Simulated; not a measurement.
C5H8 can be A, `C1C[C@H]2C[C@@H]12`, or B, `C#CC(C)C`.

Program: an electronic-structure code. Geometries: PBE0-D4/def2-TZVP. ΔE: electronic, gas phase. CCSD(T)/CBS adds triple-zeta CCSD(T) − MP2 to the extrapolated MP2 energy (def2 sets, frozen cores). DFT in def2-TZVPP.

Question: Which isomer does CCSD(T)/CBS put lower? Give the gap. (An estimate is asked.)

Answer: The calculation gave: B, by 2.8 kcal/mol.

Question: Give E(B) − E(A) in kcal/mol with CCSD(T)/def2-TZVPP, LDA (SPW92), BLYP-D4, HF/def2-TZVPP, PBE-D4, B2PLYP, CCSD/def2-TZVPP. (Estimate.)

Answer: The calculation gave: CCSD(T)/def2-TZVPP -2.4, LDA (SPW92) 11.4, BLYP-D4 -7.9, HF/def2-TZVPP -8.2, PBE-D4 3.7, B2PLYP -4.9, CCSD/def2-TZVPP -2.3. The order is the other way round with LDA (SPW92), PBE-D4.

Question: Does the order hold for the free energy at 298.15 K (harmonic terms from PBE0-D4)? (Estimate.)

Answer: Computed: Yes: G(B) − G(A) = -6.3 kcal/mol.

Largest T1 diagnostic: 0.010.

From r2SCAN to r2SCAN0 (25 % exact exchange), in def2-TZVPP and without D4, E(B) − E(A) moves by +2.7 kcal/mol. At CCSD(T), def2-SVP lies +1.9 kcal/mol from the extrapolated value and def2-TZVPP +0.4 kcal/mol.

Wall times of runs on species here (13 atoms): BLYP-D4/def2-TZVPP single point (2 runs), 2.2 to 2.3 s each; PBE0-D4/def2-TZVP vibrational analysis (2 runs), 95 s to 2.7 min each. They ran on 4 threads of Arm Neoverse V1. The hosts were shared with other jobs. The program was a development build.
